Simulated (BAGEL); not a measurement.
# quartet C2H5Si: levels of theory compared

Wanted: a comparison of 3 runs (UHF/STO-3G, UHF/3-21G, ROHF/6-31G*) of quartet C2H5Si. 

Program for the calculation: BAGEL 1.2.2.

**1. The system as given**

C2H5Si has 8 atoms, charge 0, and is taken as a quartet. As SMILES of the parent species, `C=C[SiH2]`. The coordinates come from a PBE0-D4/def2-TZVP relaxation. This is one conformer, not always the lowest. That shape belongs to the parent species and isn't relaxed for this state.

Bond lengths: C1–C2 1.338 Å, C2–Si3 1.837 Å, C1–H4 1.086 Å, C1–H5 1.086 Å, C2–H6 1.089 Å, Si3–H7 1.487 Å, Si3–H8 1.487 Å. Angles: C1–C2–Si3 124.1°, C1–C2–H6 118.0°, Si3–C2–H6 117.8°, C2–C1–H4 121.8°, C2–C1–H5 122.0°, C2–Si3–H7 112.1°, C2–Si3–H8 113.3°, H4–C1–H5 116.2°, H7–Si3–H8 112.2°.

**2. The energy at UHF/STO-3G (density fitting with qzvpp-jkfit) (run 1)**

Contents of hf.json:

```json
{ "bagel": [

{
  "title": "molecule",
  "basis": "sto-3g",
  "df_basis": "qzvpp-jkfit",
  "angstrom": true,
  "geometry": [
    { "atom": "C", "xyz": [      -0.408600,       0.930200,      -0.877900 ] },
    { "atom": "C", "xyz": [      -0.357700,       0.348900,       0.326600 ] },
    { "atom": "Si", "xyz": [       0.886400,      -0.913500,       0.807600 ] },
    { "atom": "H", "xyz": [       0.266200,       0.644900,      -1.679900 ] },
    { "atom": "H", "xyz": [      -1.129000,       1.708400,      -1.111700 ] },
    { "atom": "H", "xyz": [      -1.056700,       0.689200,       1.089200 ] },
    { "atom": "H", "xyz": [       1.531500,      -1.544100,      -0.375100 ] },
    { "atom": "H", "xyz": [       0.360000,      -1.921200,       1.765400 ] }
  ]
},

{ "title": "uhf", "nopen": 3 },

{ "title": "print", "file": "orbitals.molden", "orbitals": true }

]}
```

Launch:

```bash
$ BAGEL_NUM_THREADS=1 BAGEL hf.json > hf.out
```

What it wrote:

```text
* using 1 threads per process

  ===============================================================
  ===============================================================

  *** Geometry ***

  { "atom" : "C", "xyz" : [     -0.772142,      1.757823,     -1.658991 ] },
  { "atom" : "C", "xyz" : [     -0.675955,      0.659325,      0.617185 ] },
  { "atom" : "Si", "xyz" : [      1.675053,     -1.726265,      1.526143 ] },
[... 4 lines of this table left out ...]
  { "atom" : "H", "xyz" : [      0.680301,     -3.630542,      3.336123 ] },

  Number of auxiliary basis functions:      368

  Since a DF basis is specified, we compute 2- and 3-index integrals:
    o Being stored without compression. Storage requirement is 0.002 GB

  Number of basis functions:       24
  Number of electrons      :       31

    * METHOD: MOLECULE                             0.09

  *** Open-shell HF ***

  === Nuclear Repulsion ===
    90.6432122332

      * DIIS with orbital gradients will be used.

  === UHF iteration (sto-3g) ===
      0       -363.04023509          0.01564667           0.02
      1       -363.07422074          0.00510607           0.01
      2       -363.07901545          0.00204584           0.02
[... 12 lines of this table left out ...]
     15       -363.08083261          0.00000000           0.01
    * SCF iteration converged.

    * S^2 (UHF) is 3.7708

    * Permanent dipole moment:
           (   -0.120858,    -0.090111,    -0.122213) a.u.

    * METHOD: UHF                                  0.30

    * METHOD: PRINT                                0.00

  ===============================================================
```

Run time: 0.53 s. Hardware: 1 thread of Arm Neoverse V1, shared host.

**3. The energy at UHF/3-21G (density fitting with qzvpp-jkfit) (run 2)**

Contents of input.json:

```json
{ "bagel" : [

{
  "title" : "molecule",
  "basis" : "3-21g",
  "df_basis" : "qzvpp-jkfit",
  "angstrom" : "true",
  "geometry" : [
    { "atom" : "C", "xyz" : [   -0.408600,    0.930200,   -0.877900 ] },
    { "atom" : "C", "xyz" : [   -0.357700,    0.348900,    0.326600 ] },
    { "atom" : "Si", "xyz" : [    0.886400,   -0.913500,    0.807600 ] },
    { "atom" : "H", "xyz" : [    0.266200,    0.644900,   -1.679900 ] },
    { "atom" : "H", "xyz" : [   -1.129000,    1.708400,   -1.111700 ] },
    { "atom" : "H", "xyz" : [   -1.056700,    0.689200,    1.089200 ] },
    { "atom" : "H", "xyz" : [    1.531500,   -1.544100,   -0.375100 ] },
    { "atom" : "H", "xyz" : [    0.360000,   -1.921200,    1.765400 ] }
  ]
},
{
  "title" : "uhf",
  "nopen" : 3
},
{
  "title" : "print",
  "file" : "orbitals.molden",
  "orbitals" : "true"
}

]}
```

Launch:

```bash
$ BAGEL_NUM_THREADS=1 BAGEL input.json > input.out
```

What it wrote:

```text
* using 1 threads per process

  ===============================================================
  ===============================================================

  *** Geometry ***

  { "atom" : "C", "xyz" : [     -0.772142,      1.757823,     -1.658991 ] },
  { "atom" : "C", "xyz" : [     -0.675955,      0.659325,      0.617185 ] },
  { "atom" : "Si", "xyz" : [      1.675053,     -1.726265,      1.526143 ] },
[... 4 lines of this table left out ...]
  { "atom" : "H", "xyz" : [      0.680301,     -3.630542,      3.336123 ] },

  Number of auxiliary basis functions:      368

  Since a DF basis is specified, we compute 2- and 3-index integrals:
    o Being stored without compression. Storage requirement is 0.005 GB

  Number of basis functions:       41
  Number of electrons      :       31

    * METHOD: MOLECULE                             0.09

  *** Open-shell HF ***

  === Nuclear Repulsion ===
    90.6432122332

      * DIIS with orbital gradients will be used.

  === UHF iteration (3-21g) ===
      0       -365.23337129          0.03845328           0.03
      1       -365.32531538          0.01606084           0.03
      2       -365.35984403          0.00994681           0.03
[... 17 lines of this table left out ...]
     20       -365.40728344          0.00000000           0.03
    * SCF iteration converged.

    * S^2 (UHF) is 3.7695

    * Permanent dipole moment:
           (    0.186492,    -0.251764,     0.034562) a.u.

    * METHOD: UHF                                  0.70

    * METHOD: PRINT                                0.00

  ===============================================================
```

Run time: 0.92 s. Hardware: 1 thread of Arm Neoverse V1, shared host.

**4. A single-point energy at ROHF/6-31G(d) (density fitting with qzvpp-jkfit, spherical functions) (run 3)**

Contents of input.json:

```json
{ "bagel" : [

{
  "title" : "molecule",
  "basis" : "6-31gs.json",
  "df_basis" : "qzvpp-jkfit",
  "angstrom" : true,
  "geometry" : [
    { "atom" : "C", "xyz" : [      -0.408600,       0.930200,      -0.877900 ] },
    { "atom" : "C", "xyz" : [      -0.357700,       0.348900,       0.326600 ] },
    { "atom" : "Si", "xyz" : [       0.886400,      -0.913500,       0.807600 ] },
    { "atom" : "H", "xyz" : [       0.266200,       0.644900,      -1.679900 ] },
    { "atom" : "H", "xyz" : [      -1.129000,       1.708400,      -1.111700 ] },
    { "atom" : "H", "xyz" : [      -1.056700,       0.689200,       1.089200 ] },
    { "atom" : "H", "xyz" : [       1.531500,      -1.544100,      -0.375100 ] },
    { "atom" : "H", "xyz" : [       0.360000,      -1.921200,       1.765400 ] }
  ]
},

{ "title" : "rohf", "nopen" : 3 },

{ "title" : "print", "file" : "orbitals.molden", "orbitals" : true }

]}
```

The basis set 6-31G* is read from a file made from the Basis Set Exchange's data (not shown).

Launch:

```bash
$ BAGEL_NUM_THREADS=1 BAGEL input.json > input.out
```

What it wrote:

```text
* using 1 threads per process

  ===============================================================
  ===============================================================

  *** Geometry ***

  { "atom" : "C", "xyz" : [     -0.772142,      1.757823,     -1.658991 ] },
  { "atom" : "C", "xyz" : [     -0.675955,      0.659325,      0.617185 ] },
  { "atom" : "Si", "xyz" : [      1.675053,     -1.726265,      1.526143 ] },
[... 4 lines of this table left out ...]
  { "atom" : "H", "xyz" : [      0.680301,     -3.630542,      3.336123 ] },

  Number of auxiliary basis functions:      368

  Since a DF basis is specified, we compute 2- and 3-index integrals:
    o Being stored without compression. Storage requirement is 0.009 GB

  Number of basis functions:       56
  Number of electrons      :       31

    * METHOD: MOLECULE                             0.12

  *** Open-shell HF ***

  === Nuclear Repulsion ===
    90.6432122332

      * DIIS with orbital gradients will be used.

  === ROHF iteration (6-31gs.json) ===
      0       -367.13376633          0.03642646           0.04
      1       -367.24359268          0.01821838           0.04
      2       -367.28785580          0.00983317           0.04
[... 17 lines of this table left out ...]
     20       -367.35150768          0.00000001           0.04
    * SCF iteration converged.

    * S^2 (ROHF) is 3.7500

    * Permanent dipole moment:
           (    0.287025,    -0.254908,     0.077575) a.u.

    * METHOD: ROHF                                 1.00

    * METHOD: PRINT                                0.01

  ===============================================================
```

Run time: 1.3 s. Hardware: 1 thread of Arm Neoverse V1, shared host.

**5. Overview of the runs**

```
run                                                                level  energy (Eh)  dipole moment (D)   ⟨S²⟩  wall time
  1                        UHF/STO-3G (density fitting with qzvpp-jkfit)  -363.080833               0.49  3.771     0.53 s
  2                         UHF/3-21G (density fitting with qzvpp-jkfit)  -365.407283               0.80  3.769     0.92 s
  3  ROHF/6-31G* (density fitting with qzvpp-jkfit, spherical functions)  -367.351508               1.00  3.750      1.3 s
```

**6. What came out**

| quantity | value |
| --- | --- |
| run 3: total energy | -367.35151 Eh |
| run 3: dipole moment | 1.00 D |
| run 3: ⟨S²⟩ | 3.750 |

**Reading.** The dipole moment runs from 0.49 D (UHF/STO-3G) to 1.00 D (ROHF/6-31G*). The two ends differ in method and basis. In run 1 the basis is minimal, so dipoles, gaps and forces are rough. All runs together took 2.7 s, the longest 1.3 s.
